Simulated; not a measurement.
Input file:

```yaml
crystal:
  periodic: [false, false, false]
  atoms:
    - {symbol: Al, position_ang: [0.000000, -0.005870, 0.624344]}
    - {symbol: C, position_ang: [0.000000, -0.038409, -1.225855]}
    - {symbol: H, position_ang: [0.000000, 0.614829, -2.105683]}
basis:
  gaussian: {orbitals: 6-31G}
correlation: {method: sc_nevpt2, electrons: outside_noble_gas, active_space: {window: {electrons: 2, orbitals: 2}, states: [{multiplicity: 1, irrep: Sigma, weights: [1]}]}}
```

```sh
$ dft run in.yaml --threads 1 --pin off --events-out ev --progress --plain --max-ram 2393MiB
```

Problem. How does this run end?

Solution. Stopped by an error. The input was made wrong on purpose (irrep not in the group), so the run isn't a sound calculation of what was asked.
```
the irreps are read with x along [0.000, 1.000, 0.000], y along [0.000, 0.000, 1.000] and z along [1.000, 0.000, 0.000] of the geometry given
505 factors; integrals over basis functions are off by at most 2.6e-7 eV
mean field evaluation 1: about -7619.5917 eV, gradient 2.5e1 eV
mean field evaluation 2: about -7619.5932 eV, gradient 2.5e1 eV
mean field evaluation 4: about -7622.6209 eV, gradient 3.7e0 eV
mean field evaluation 8: about -7623.0351 eV, gradient 2.4e-1 eV
mean field evaluation 16: about -7623.0411 eV, gradient 2.5e-1 eV
mean field evaluation 32: about -7623.0758 eV, gradient 9.6e-7 eV
mean field evaluation 64: about -7623.0362 eV, gradient 2.1e-3 eV
mean field evaluation 96: about -7623.0758 eV, gradient 1.1e-2 eV
mean field evaluation 128: about -7623.0362 eV, gradient 1.6e-4 eV
mean field evaluation 160: about -7623.0362 eV, gradient 2.5e-6 eV
mean field -7623.07577389 eV, -280.1428675840 hartree, gradient 7.6e-7 eV, S^2 0.000000; 8 other end points of the search recorded, 0 dependent functions left out; unrestricted orbitals would lower it
reference -7623.07577389 eV, -280.1428675840 hartree; 10, 10 occupied and 14, 14 virtual orbitals, 505 factors
Error: the irrep Sigma is not accepted for these orbitals, which take A', A'', or 1 to 2
```

The run behind this (3 atoms in its input) lasted 0.42 s of wall time on one thread of Arm Neoverse V1. The host was shared, so the time is rough. The program was a development build.
